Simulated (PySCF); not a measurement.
# cyclopropylacetonitrile (C5H7N): NMR shifts, electronic excitations and K edges in gas and solvents, part 2 of 2

PySCF 2.14.0. Atoms count from 0. Earlier steps stand in the parts before.

## Step 6: TDDFT and polarisability: CAM-B3LYP/def2-SVPD in acetone

Job settings and geometry (Å):

```
{"job": {"kind": "uv", "xc": "CAM-B3LYP", "basis": "def2-SVPD", "solvent": "acetone", "nstates": 6, "ntriplets": 0}, "charge": 0, "multiplicity": 1}
N     -2.542361     1.912316    -1.354164
C     -1.964871     1.017209    -0.902738
C     -1.216708    -0.108678    -0.350213
C      0.204995    -0.175396    -0.862845
C      1.277881     0.635520    -0.203190
C      1.253668    -0.855465    -0.035432
H     -1.763071    -1.035864    -0.591774
H     -1.222794    -0.019016     0.748763
H      0.280259    -0.294902    -1.948207
H      2.050168     1.079900    -0.835332
H      0.993243     1.253324     0.653541
H      0.956021    -1.257674     0.937430
H      2.008601    -1.453238    -0.551881
```

Method: TDDFT CAM-B3LYP/def2-SVPD, vertical, IEF-PCM acetone (non-equilibrium linear response), core orbitals frozen in the response.

The program printed:

```text
coarse grid: 10832 points
cycle   1  E = -249.0516625882  dE =  8.655e-01  |g| = 4.387e-01  |ddm| = 5.316e+00
cycle   2  E = -248.9959761146  dE =  5.569e-02  |g| = 7.059e-01  |ddm| = 1.405e+00
cycle   3  E = -249.1017975302  dE = -1.058e-01  |g| = 4.150e-02  |ddm| = 8.042e-01
cycle   4  E = -249.1021108926  dE = -3.134e-04  |g| = 2.912e-02  |ddm| = 1.095e-01
cycle   5  E = -249.1023219871  dE = -2.111e-04  |g| = 2.847e-03  |ddm| = 4.444e-02
cycle   6  E = -249.1023242522  dE = -2.265e-06  |g| = 9.247e-04  |ddm| = 8.201e-03
final grid: 104640 points
cycle   7  E = -249.1510405458  dE = -3.079e-05  |g| = 2.953e-03  |ddm| = 9.170e-02
cycle   8  E = -249.1510409524  dE = -4.066e-07  |g| = 2.848e-03  |ddm| = 1.307e-02
cycle   9  E = -249.1510429460  dE = -1.994e-06  |g| = 4.323e-04  |ddm| = 3.997e-03
cycle  10  E = -249.1510429690  dE = -2.300e-08  |g| = 3.119e-04  |ddm| = 8.147e-04
cycle  11  E = -249.1510429891  dE = -2.003e-08  |g| = 3.197e-05  |ddm| = 4.798e-04
cycle  12  E = -249.1510429893  dE = -2.621e-10  |g| = 8.154e-06  |ddm| = 7.294e-05
converged SCF energy = -249.1510429893

Static polarisability (au): isotropic 78.996, principal 67.639 73.576 95.772

Singlet excitations
state   eV       nm        f      main configurations
  1   7.7328    160.3   0.00076   H-3->L+1 0.34, H-2->L+2 0.16, H-3->L 0.10
  2   8.0595    153.8   0.01216   H-3->L+2 0.28, H-2->L+1 0.18
  3   8.0739    153.6   0.00324   H-2->L+2 0.39, H->L 0.10, H-1->L+2 0.08
  4   8.2647    150.0   0.00555   H->L 0.74
  5   8.4494    146.7   0.00108   H-1->L 0.72
  6   8.5485    145.0   0.00496   H->L+1 0.53, H->L+5 0.24
```

It took 28 s on 1 thread of Intel Xeon Platinum 8259CL at 2.50GHz, shared host; peak memory 0.89 GiB.

In short: HOMO -9.81 eV, LUMO 1.48 eV; lowest singlet 7.73 eV.

## Step 7: Ultraviolet spectrum: CAM-B3LYP/def2-SVPD in chloroform

Same as in step 6 but for these lines:

```diff
@@ -1,2 +1,2 @@
-{"job": {"kind": "uv", "xc": "CAM-B3LYP", "basis": "def2-SVPD", "solvent": "acetone", "nstates": 6, "ntriplets": 0}, "charge": 0, "multiplicity": 1}
+{"job": {"kind": "uv", "xc": "CAM-B3LYP", "basis": "def2-SVPD", "solvent": "chloroform", "nstates": 6, "ntriplets": 0}, "charge": 0, "multiplicity": 1}
 N     -2.542361     1.912316    -1.354164
```

With the program's defaults for keys left out, this is: TDDFT CAM-B3LYP/def2-SVPD, vertical, IEF-PCM chloroform (non-equilibrium linear response), core orbitals frozen in the response.

The program printed:

```text
coarse grid: 10832 points
cycle   1  E = -249.0466209849  dE =  8.705e-01  |g| = 4.463e-01  |ddm| = 5.318e+00
cycle   2  E = -248.9833590051  dE =  6.326e-02  |g| = 7.371e-01  |ddm| = 1.424e+00
cycle   3  E = -249.0989955450  dE = -1.156e-01  |g| = 4.227e-02  |ddm| = 8.323e-01
cycle   4  E = -249.0993189941  dE = -3.234e-04  |g| = 3.008e-02  |ddm| = 1.140e-01
cycle   5  E = -249.0995437475  dE = -2.248e-04  |g| = 3.088e-03  |ddm| = 4.593e-02
cycle   6  E = -249.0995463807  dE = -2.633e-06  |g| = 9.963e-04  |ddm| = 8.942e-03
final grid: 104640 points
cycle   7  E = -249.1482707219  dE = -3.077e-05  |g| = 2.996e-03  |ddm| = 9.243e-02
cycle   8  E = -249.1482710354  dE = -3.134e-07  |g| = 2.963e-03  |ddm| = 1.314e-02
cycle   9  E = -249.1482731713  dE = -2.136e-06  |g| = 5.053e-04  |ddm| = 4.097e-03
cycle  10  E = -249.1482732087  dE = -3.740e-08  |g| = 3.099e-04  |ddm| = 8.605e-04
cycle  11  E = -249.1482732286  dE = -1.990e-08  |g| = 3.296e-05  |ddm| = 4.954e-04
cycle  12  E = -249.1482732289  dE = -2.720e-10  |g| = 8.066e-06  |ddm| = 7.445e-05
converged SCF energy = -249.1482732289

Static polarisability (au): isotropic 73.652, principal 62.256 68.470 90.229

Singlet excitations
state   eV       nm        f      main configurations
  1   7.7186    160.6   0.00057   H-3->L+1 0.32, H-2->L+2 0.15, H-3->L 0.09
  2   8.0438    154.1   0.01227   H-3->L+2 0.26, H-2->L+1 0.18
  3   8.0597    153.8   0.00243   H-2->L+2 0.35, H-3->L+1 0.09
  4   8.2654    150.0   0.00609   H->L 0.77
  5   8.4411    146.9   0.00099   H-1->L 0.76
  6   8.5757    144.6   0.00594   H->L+1 0.54, H->L+4 0.26
```

Wall time 28 s (1 thread of Intel Xeon Platinum 8259CL at 2.50GHz, shared host); peak memory 0.91 GiB.

This run: HOMO -9.89 eV, LUMO 1.41 eV; lowest singlet 7.72 eV.

## Step 8: Core excitations: BHandHLYP/aug-pcX-1+pcseg-1

Same as in step 7 but for these lines:

```diff
@@ -1,2 +1,2 @@
-{"job": {"kind": "uv", "xc": "CAM-B3LYP", "basis": "def2-SVPD", "solvent": "chloroform", "nstates": 6, "ntriplets": 0}, "charge": 0, "multiplicity": 1}
+{"job": {"kind": "xas", "xc": "BHandHLYP", "basis": {"default": "aug-pcX-1", "H": "pcseg-1"}}, "charge": 0, "multiplicity": 1}
 N     -2.542361     1.912316    -1.354164
```

With the program's defaults for keys left out, this is: core-valence-separated TDA BHandHLYP/aug-pcX-1 H:pcseg-1, K edges, non-relativistic, gas phase.

The program printed:

```text
coarse grid: 10832 points
cycle   1  E = -249.1573924382  dE =  9.465e-01  |g| = 4.710e-01  |ddm| = 4.577e+00
cycle   2  E = -249.0939234002  dE =  6.347e-02  |g| = 7.655e-01  |ddm| = 1.377e+00
cycle   3  E = -249.2179588366  dE = -1.240e-01  |g| = 4.987e-02  |ddm| = 8.047e-01
cycle   4  E = -249.2184183801  dE = -4.595e-04  |g| = 3.408e-02  |ddm| = 1.720e-01
cycle   5  E = -249.2186984920  dE = -2.801e-04  |g| = 3.756e-03  |ddm| = 5.410e-02
cycle   6  E = -249.2187024187  dE = -3.927e-06  |g| = 1.404e-03  |ddm| = 8.378e-03
final grid: 104640 points
cycle   7  E = -249.2635739729  dE = -7.055e-05  |g| = 3.307e-03  |ddm| = 7.131e-02
cycle   8  E = -249.2635736247  dE =  3.482e-07  |g| = 3.398e-03  |ddm| = 1.094e-02
cycle   9  E = -249.2635761381  dE = -2.513e-06  |g| = 8.723e-04  |ddm| = 5.347e-03
cycle  10  E = -249.2635762612  dE = -1.230e-07  |g| = 4.296e-04  |ddm| = 1.121e-03
cycle  11  E = -249.2635762991  dE = -3.793e-08  |g| = 2.993e-05  |ddm| = 4.568e-04
cycle  12  E = -249.2635762993  dE = -2.033e-10  |g| = 1.322e-05  |ddm| = 5.516e-05
converged SCF energy = -249.2635762993

C K edge
   eV          f      from atoms
  284.041   0.06416   C1
  284.083   0.06485   C1
  285.882   0.01037   C5
  285.977   0.01015   C4
  286.069   0.01589   C5
  286.110   0.02715   C4
  286.230   0.02448   C3
  286.553   0.01672   C2
  286.602   0.02553   C4
  286.639   0.02244   C5
  286.847   0.02362   C2
  286.865   0.01593   C3
  286.880   0.00089   C1
  286.963   0.00290   C4
  287.067   0.00304   C5
  287.162   0.01809   C5
  287.177   0.02216   C4
  287.237   0.03411   C3
  287.323   0.00796   C3
  287.464   0.00652   C3
  287.489   0.00026   C2
  287.524   0.00381   C3
  287.637   0.00444   C4
  287.654   0.00282   C5

N K edge
   eV          f      from atoms
  397.312   0.06316   N0
  397.418   0.06304   N0
  400.809   0.00031   N0
  401.712   0.00074   N0
  401.800   0.00071   N0
  402.045   0.00032   N0
  402.535   0.00276   N0
  402.690   0.00032   N0
```

Run time: 29 s. Hardware: 1 thread of Intel Xeon Platinum 8259CL at 2.50GHz, shared host; peak memory 1 GiB.

## Step 9: Run by run: NMR shifts

Shifts (ppm) of some atoms, chosen among heavy atoms and hydrogens apart, means over like atoms, with basis size and wall time:

| run | C1 | C2 | C3 | C4 | H6 | H10 | N0 | functions | time |
| --- | --- | --- | --- | --- | --- | --- | --- | --- | --- |
| PBE0/pcSseg-1 in acetone | 131.5 | 23.7 | 9.7 | 6.9 | 2.19 | 0.30 | 283.5 | 137 | 18 s |
| PBE0/pcSseg-1 in chloroform | 129.6 | 23.7 | 9.6 | 6.9 | 2.08 | 0.26 | 288.4 | 137 | 17 s |

The continuum's effect on the ground state:

| solvent | ε | polarisation energy (Eh) | μ (D) |
| --- | --- | --- | --- |
| chloroform | 4.71 | -0.0094 | 4.90 |
| acetone | 20.49 | -0.0130 | 5.15 |

## Step 10: Side by side: electronic excitations

Excitations and ground-state properties, with basis size and wall time:

| run | lowest singlet (eV) | brightest (eV) | f | gap (eV) | α (Å³) | μ (D) | functions | time |
| --- | --- | --- | --- | --- | --- | --- | --- | --- |
| CAM-B3LYP/def2-SVPD | 7.65 | 7.99 | 0.007 | 11.31 | 8.96 | 4.21 | 176 | 37 s |
| CAM-B3LYP/def2-SVPD in acetone | 7.73 | 8.06 | 0.012 | 11.29 | 11.71 | 5.32 | 176 | 28 s |
| CAM-B3LYP/def2-SVPD in chloroform | 7.72 | 8.04 | 0.012 | 11.30 | 10.91 | 5.04 | 176 | 28 s |

The continuum's effect on the ground state:

| solvent | ε | polarisation energy (Eh) | μ (D) |
| --- | --- | --- | --- |
| chloroform | 4.71 | -0.0098 | 5.04 |
| acetone | 20.49 | -0.0136 | 5.32 |

## Step 11: Outcome

The summary covers parts 1 to 2.

| quantity | value |
| --- | --- |
| point group | C1 |
| rotational constants (main isotopes) | 10.99, 1.99, 1.82 GHz |
| 13C shifts against TMS (PBE0/pcSseg-1, acetone, means over atoms taken as alike) | 131.5, 23.7, 9.7, 6.9 ppm |
| 1H shifts against TMS (PBE0/pcSseg-1, acetone, means over atoms taken as alike) | 2.19, 0.96, 0.68, 0.30 ppm |
| 15N shifts against NH3 (PBE0/pcSseg-1, acetone) | 283.5 ppm |
| lowest singlet (CAM-B3LYP/def2-SVPD) | 7.65 eV (162 nm), f = 0.000 |
| brightest single state of those computed | state 2, 7.99 eV, f = 0.007 |
| surface potential, least and greatest | -1.85 V and 1.35 V |
| C K edge | first line 284.04 eV, strongest 284.08 eV (f = 0.065) |
| N K edge | first line 397.31 eV, strongest 397.31 eV (f = 0.063) |
| range of the shift of N0 | 283.5 to 288.4 ppm |
| range of the lowest singlet | 7.65 to 7.73 eV |

**Reading.** Over 5 steps the energy fell by 0.303 eV; of the close pairs, C2–C3 changed most, 1.566 to 1.513 Å. At PBE0/pcSseg-1: The widest tensor belongs to N0: span 479 ppm, with a paramagnetic part of -357 ppm. The first singlet state (HOMO−3→LUMO+4 0.22, HOMO−2→LUMO+5 0.19) lies at 7.65 eV and is dark; of the 6 states computed, the strongest absorption comes from states 2 to 3 together at 7.99 eV. At the C edge the strongest single line lifts a 1s electron of C1 into several orbitals, led by LUMO+10 (weight 0.37), 0.0 eV above the first line. At the N edge the strongest single line lifts a 1s electron of N0 into several orbitals, led by LUMO+9 (weight 0.40), and it is the first line. Absolute edge energies from this method are off by several eV; spacings are better. Across the 2 runs the shift of N0 moves most, between 283.5 (PBE0/pcSseg-1 in acetone) and 288.4 ppm (PBE0/pcSseg-1 in chloroform). The continuum holds electrostatics alone: no hydrogen bonds to the solvent, and the gas-phase geometry is kept. The lowest singlet runs from 7.65 eV (CAM-B3LYP/def2-SVPD) to 7.73 eV (CAM-B3LYP/def2-SVPD in acetone), while the orbital gap spans 11.29 to 11.31 eV. The lowest state need not be the same one in every run.
